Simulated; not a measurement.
A calculation on SnSe (Pnma, No. 62) returned cohesive energy 3.56 eV/atom, band gap 0.86 eV.

Which level of theory produced these numbers?
A. PBE-D3(BJ)
B. PBEsol
C. r²SCAN
D. r²SCAN+rVV10

D, r²SCAN+rVV10

The others give: PBE-D3(BJ) 3.69 eV/atom, 0.43 eV; r²SCAN 3.35 eV/atom, 1.01 eV; PBEsol 3.73 eV/atom, 0.36 eV.

Unless a cell is named, each level is at its own relaxed cell (PBE-D3(BJ) 26.24, PBEsol 25.87, r²SCAN 28.28, r²SCAN+rVV10 27.18 Å³/atom).

Levels without +SOC have no spin–orbit coupling; where heavier elements are present it shifts gaps, mostly down, and can invert bands. Density-functional gaps are differences of (generalised) Kohn–Sham levels.

The program's density-functional and Hartree–Fock values are scalar-relativistic unless marked +SOC, with PAW data made under PBE.
